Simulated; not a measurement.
A nudged elastic band was laid between two geometries of CH8AlN (11 atoms, charge 0, multiplicity 1).

Theory: RKS B3LYP-D4/def2-SVP.

* movable images: 9
* climbing image: yes
* spring: 5.0 eV/Å²
* optimiser: quadratic models (default)
* start path: through a guess of the saddle point
* force threshold: 0.05 eV/Å
* iteration limit: 60
* end points: relaxed

Image 0:

```xyz
11
Properties=species:S:1:pos:R:3
Al -0.066 -0.240 0.427
C 0.069 0.429 2.290
H -0.836 0.220 2.890
H 0.934 0.010 2.837
H 0.200 1.526 2.305
H 1.277 -0.288 -0.450
H -1.437 0.030 -0.364
N -0.297 -2.291 0.755
H -0.426 -2.793 -0.127
H 0.522 -2.696 1.217
H -1.110 -2.495 1.342
```

Image 10:

```xyz
11
Properties=species:S:1:pos:R:3
Al 0.034 -0.786 -0.406
C -0.163 0.188 2.852
H -1.002 0.378 3.536
H 0.790 0.311 3.387
H -0.207 0.914 2.025
H 1.503 -0.201 -0.468
H -1.267 0.036 -0.777
N -0.164 -2.489 0.065
H -1.052 -2.979 0.128
H 0.593 -3.121 0.315
H -0.235 -0.840 2.465
```

What changes between the two ends?

Bonds broken: Al1–C2, N8–H11. Bonds formed: C2–H11. CH8AlN becomes AlH4N + CH4.

What energy profile does the band end with?

The run converged. The highest image is number 5 of 0 to 10, 135.8 kJ/mol above the first end and 123.1 kJ/mol above the last; the last end lies 12.7 kJ/mol above the first. A vibrational analysis at the climbing image gives one clearly imaginary mode, 1464i cm⁻¹: a first-order saddle point. The orbitals stay closed-shell, which can raise the energy where a bond breaks towards radicals; this wasn't checked here.

```json
{"image": "0", "path coordinate (Å)": "0.00", "energy (kJ/mol)": "0.0", "Al1–C2 (Å)": "1.98", "N8–H11 (Å)": "1.02", "C2–H11 (Å)": "3.29"}
{"image": "1", "path coordinate (Å)": "0.60", "energy (kJ/mol)": "1.0", "Al1–C2 (Å)": "1.98", "N8–H11 (Å)": "1.02", "C2–H11 (Å)": "3.11"}
{"image": "2", "path coordinate (Å)": "1.20", "energy (kJ/mol)": "2.5", "Al1–C2 (Å)": "1.98", "N8–H11 (Å)": "1.02", "C2–H11 (Å)": "2.96"}
{"image": "3", "path coordinate (Å)": "1.80", "energy (kJ/mol)": "8.9", "Al1–C2 (Å)": "1.99", "N8–H11 (Å)": "1.02", "C2–H11 (Å)": "2.53"}
{"image": "4", "path coordinate (Å)": "2.40", "energy (kJ/mol)": "49.3", "Al1–C2 (Å)": "2.03", "N8–H11 (Å)": "1.04", "C2–H11 (Å)": "1.99"}
{"image": "5", "path coordinate (Å)": "3.00", "energy (kJ/mol)": "135.8", "Al1–C2 (Å)": "2.19", "N8–H11 (Å)": "1.35", "C2–H11 (Å)": "1.42"}
{"image": "6", "path coordinate (Å)": "3.43", "energy (kJ/mol)": "75.8", "Al1–C2 (Å)": "2.41", "N8–H11 (Å)": "1.78", "C2–H11 (Å)": "1.15"}
{"image": "7", "path coordinate (Å)": "3.85", "energy (kJ/mol)": "33.2", "Al1–C2 (Å)": "2.71", "N8–H11 (Å)": "2.14", "C2–H11 (Å)": "1.10"}
{"image": "8", "path coordinate (Å)": "4.28", "energy (kJ/mol)": "19.0", "Al1–C2 (Å)": "2.95", "N8–H11 (Å)": "2.41", "C2–H11 (Å)": "1.10"}
{"image": "9", "path coordinate (Å)": "4.71", "energy (kJ/mol)": "13.8", "Al1–C2 (Å)": "3.18", "N8–H11 (Å)": "2.67", "C2–H11 (Å)": "1.10"}
{"image": "10", "path coordinate (Å)": "5.13", "energy (kJ/mol)": "12.7", "Al1–C2 (Å)": "3.41", "N8–H11 (Å)": "2.91", "C2–H11 (Å)": "1.10"}
```

What is the geometry of the highest image?


```xyz
11
Properties=species:S:1:pos:R:3:forces:R:3
Al -0.006 -0.414 0.139 -0.01 0.01 -0.01
C -0.113 0.004 2.283 -0.01 -0.01 -0.01
H -1.021 -0.064 2.904 0.00 0.01 0.00
H 0.776 -0.093 2.927 0.00 0.00 0.01
H -0.100 1.052 1.914 0.01 0.00 0.00
H 1.464 -0.051 -0.329 0.01 0.00 -0.01
H -1.319 0.166 -0.537 0.00 -0.01 0.00
N -0.192 -2.238 0.739 -0.01 0.01 0.00
H -1.067 -2.753 0.637 0.00 -0.01 -0.01
H 0.587 -2.896 0.730 0.00 0.00 0.00
H -0.180 -1.301 1.717 0.01 0.01 0.01
```

What are the harmonic wavenumbers there?

1464i, 113, 283, 354, 395, 445, 510, 611, 629, 645, 691, 744, 753, 762, 1247, 1327, 1436, 1506, 1544, 1816, 1925, 1929, 2986, 3074, 3128, 3514, 3610 cm⁻¹.

Time of the run: 3 min on 2 threads of Arm Neoverse V1 (shared host), peak memory 0.17 GiB.
